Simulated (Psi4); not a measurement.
# One shape, several levels: C3H2N (SMILES C#C[C]=N)

Aim: a comparison of 3 runs (UTPSSh/STO-3G, U-r2SCAN-3c/def2-mTZVPP) of C3H2N. 

The calculation is run with Psi4 1.11.

## 1. Starting point

C3H2N has 6 atoms, charge 0, and is taken as a doublet. As SMILES, `C#C[C]=N`. Geometry: relaxed at GFN2-xTB.

Bond lengths: C1–C2 1.234 Å, C2–C3 1.318 Å, C3–N4 1.224 Å, C1–H5 1.051 Å, N4–H6 1.014 Å. Angles: C1–C2–C3 162.0°, C2–C3–N4 152.5°, C2–C1–H5 157.5°, C3–N4–H6 121.8°.

## 2. Energy and gradient at UTPSSh/STO-3G (run 1)

Contents of calc.py:

```python
import psi4

psi4.set_memory(1600000000)
psi4.set_num_threads(1)
psi4.core.set_output_file('c3h2n.out', False)

molecule = psi4.geometry("""
0 2
C      2.88922117     0.25490516    -1.82143142
C      1.06786534     0.03720871    -0.38026959
C     -1.26142998    -0.05321469     0.49563737
N     -2.80344650    -0.33026743     2.19761920
H      4.79648395     0.29579883    -2.37485662
H     -4.68869397    -0.20441167     1.88328216
units bohr
symmetry c1
""")

psi4.set_options({
    'basis': 'STO-3G',
    'reference': 'uks',
    'puream': True,
    'e_convergence': 1e-09,
    'd_convergence': 1e-08,
    'scf_type': 'pk',
    'dft_radial_points': 99,
    'dft_spherical_points': 590,
    'maxiter': 200,
})

result, w = psi4.gradient('tpssh', return_wfn=True)
print('gradient / Eh bohr^-1')
print(result.np.round(6))
print(f'energy = {w.energy():.10f} Eh')
```

Launch:

```bash
$ python calc.py
```

c3h2n.out:

```text
gradient() will perform analytic gradient computation.

   => Loading Basis Set <=

    Name: STO-3G
    Role: ORBITAL
    Keyword: BASIS

         ---------------------------------------------------------
                                   SCF
                              UKS Reference
                        1 Threads,   1525 MiB Core
         ---------------------------------------------------------

  ==> Geometry <==

    Molecular point group: c1
    Full point group: C1

    Geometry (in Bohr), charge = 0, multiplicity = 2:

[... 141 lines left out ...]
   @UKS iter   1:  -167.95389874114085   -1.20976e+00   8.58517e-03 ADIIS/DIIS
[... 7 lines left out ...]
   @UKS iter   9:  -167.97836870157414   -3.99400e-06   8.33509e-06 DIIS
[... 15 lines left out ...]
   @S^2 Expected:                7.500000000E-01
[... 48 lines left out ...]
    Two-Electron Energy =                 162.1128217337730177
[... 125 lines left out ...]
    Weights Tolerance      =       1.00E-15
[... 1 line left out ...]
  -Total Gradient:
     Atom            X                  Y                   Z
    ------   -----------------  -----------------  -----------------
       1        0.010451503081    -0.000842035988     0.002607067075
       2       -0.023517465383    -0.000559485050     0.007065679204
       3       -0.009017902657    -0.009188118101     0.048830288398
       4        0.002678556193     0.016177097826    -0.083805168443
       5       -0.031854798631    -0.000835326507     0.009881087815
       6        0.051256219538    -0.004752089923     0.015421719096

	total time  =          2 seconds =       0.03 minutes
```

Standard output:

```text
gradient / Eh bohr^-1
[[ 0.010452 -0.000842  0.002607]
 [-0.023517 -0.000559  0.007066]
 [-0.009018 -0.009188  0.04883 ]
 [ 0.002679  0.016177 -0.083805]
 [-0.031855 -0.000835  0.009881]
 [ 0.051256 -0.004752  0.015422]]
energy = -167.9783688732 Eh
```

Run time: 19 s. Hardware: 1 thread of Intel Xeon 6975P-C (Granite Rapids), shared host; peak memory 0.72 GiB.

## 3. The energy at U-r2SCAN-3c/def2-mTZVPP (density fitting) (run 2)

Contents of c3h2n.inp:

```
memory 1600 mb

molecule system {
  0 2
  C      2.88922117     0.25490516    -1.82143142
  C      1.06786534     0.03720871    -0.38026959
  C     -1.26142998    -0.05321469     0.49563737
  N     -2.80344650    -0.33026743     2.19761920
  H      4.79648395     0.29579883    -2.37485662
  H     -4.68869397    -0.20441167     1.88328216
  units bohr
  symmetry c1
  no_reorient
  no_com
}

set reference uks
set scf_type df

e, wfn = energy('r2scan-3c', return_wfn=True)
```

Launch:

```bash
$ psi4 -i c3h2n.inp -o c3h2n.out -n 1
```

c3h2n.out:

```text
Psi4 1.11 release

   => Loading Basis Set <=

    Name: DEF2-MTZVPP
    Role: ORBITAL
    Keyword: BASIS

   => R2SCAN3C: Empirical Dispersion <=

        a1 =       0.420000
        a2 =       5.650000
       alp =      16.000000
        s6 =       1.000000
        s8 =       0.000000
        s9 =       2.000000
        ga =       2.000000
        gc =       1.000000
        wf =       6.000000

[... 155 lines left out ...]
   @DF-UKS iter SAD:  -169.47009188064476   -1.69470e+02   0.00000e+00
[... 6 lines left out ...]
   @DF-UKS iter   7:  -170.08207797475200   -2.50482e-04   1.16997e-04 DIIS/ADIIS
[... 6 lines left out ...]
  Energy and wave function converged.
[... 56 lines left out ...]
  @DF-UKS Final Energy:  -170.08218422200110
[... 9 lines left out ...]
    Total Energy =                       -170.0821842220011035
[... 22 lines left out ...]
 L = 1.  Multiply by 2.5417464519 to convert [e a0] to [Debye]
 Dipole X            :          3.2603142           -3.3423963           -0.0820821
 Dipole Y            :          0.8456843           -0.7870898            0.0585945
 Dipole Z            :         -4.9438686            4.6553781           -0.2884905
 Magnitude           :                                                    0.3056102

 ------------------------------------------------------------------------------------

	total time  =         12 seconds =       0.20 minutes

    Psi4 run time: 0:00:12.06
```

Run time: 13 s. Hardware: 1 thread of Intel Xeon 6975P-C (Granite Rapids), shared host; peak memory 0.93 GiB.

## 4. A single-point energy at U-r2SCAN-3c/def2-mTZVPP (density fitting, IEF-PCM water) (run 3)

Contents of job.in:

```
memory 1.6 GB

molecule {
  0 2
  C      2.88922117     0.25490516    -1.82143142
  C      1.06786534     0.03720871    -0.38026959
  C     -1.26142998    -0.05321469     0.49563737
  N     -2.80344650    -0.33026743     2.19761920
  H      4.79648395     0.29579883    -2.37485662
  H     -4.68869397    -0.20441167     1.88328216
  units bohr
  symmetry c1
  no_reorient
  no_com
}

set reference uks
set scf_type df
set dft_pruning_scheme robust
set pcm true

pcm = {
  Units = Angstrom
  Medium {
    SolverType = IEFPCM
    Solvent = Water
  }
  Cavity {
    Type = GePol
    RadiiSet = UFF
    Scaling = False
    Area = 0.3
    Mode = Implicit
  }
}

result = energy('r2scan-3c')
```

Launch:

```bash
$ psi4 -i job.in -o job.out -n 1
```

job.out:

```text
Psi4 1.11 release

  PCM or DDX continuum solvation does not make use of molecular symmetry: further calculations in C1 point group.

   => Loading Basis Set <=

    Name: DEF2-MTZVPP
    Role: ORBITAL
    Keyword: BASIS

   => R2SCAN3C: Empirical Dispersion <=

        a1 =       0.420000
        a2 =       5.650000
       alp =      16.000000
        s6 =       1.000000
        s8 =       0.000000
        s9 =       2.000000
        ga =       2.000000
        gc =       1.000000
        wf =       6.000000

[... 202 lines left out ...]
   @DF-UKS iter SAD:  -169.47058964609170   -1.69471e+02   0.00000e+00
[... 6 lines left out ...]
   @DF-UKS iter   7:  -170.08818380462012   -5.01277e-05   2.94830e-05 DIIS
[... 14 lines left out ...]
   @Spin Contamination Metric:   2.177592747E-02
[... 51 lines left out ...]
    Nuclear Repulsion Energy =             83.7801918671431451
[... 6 lines left out ...]
    Total Energy =                       -170.0882095587770664
[... 22 lines left out ...]
 L = 1.  Multiply by 2.5417464519 to convert [e a0] to [Debye]
 Dipole X            :          3.2410763           -3.3423963           -0.1013201
 Dipole Y            :          0.8654878           -0.7870898            0.0783981
 Dipole Z            :         -5.0426702            4.6553781           -0.3872921
 Magnitude           :                                                    0.4079304

 ------------------------------------------------------------------------------------

	total time  =         10 seconds =       0.17 minutes

    Psi4 run time: 0:00:10.35
```

Run time: 11 s. Hardware: 1 thread of Intel Xeon 6975P-C (Granite Rapids), shared host; peak memory 0.69 GiB.

## 5. All runs side by side

```tsv
run	level	task	integrals	integral approximation	partner	energy (Eh)	dipole moment (D)	HOMO energy (eV)	LUMO energy (eV)	wall time
1	UTPSSh/STO-3G	gradient	pk	none	base	-167.978369	0.93	-2.37	0.23	19 s
2	U-r2SCAN-3c/def2-mTZVPP (density fitting)	energy	df	program's default	gas phase	-170.082184	0.78	-4.55	-2.74	13 s
3	U-r2SCAN-3c/def2-mTZVPP (density fitting, IEF-PCM water)	energy	df	program's default	base	-170.088210	1.04	-4.62	-2.80	11 s
```

## 6. Outcome

| quantity | value |
| --- | --- |
| run 3: total energy | -170.08821 Eh |
| run 3: dipole moment | 1.04 D |
| run 3: HOMO energy (highest over α and β) | -4.62 eV |
| run 3: LUMO energy (lowest over α and β) | -2.80 eV |
| run 3: solvent term in the energy | -18.2 kJ/mol |
| run 3: ⟨S²⟩ | 0.772 |

Totals of different functionals can't be ranked against each other. All runs together took 43 s, the longest 19 s.
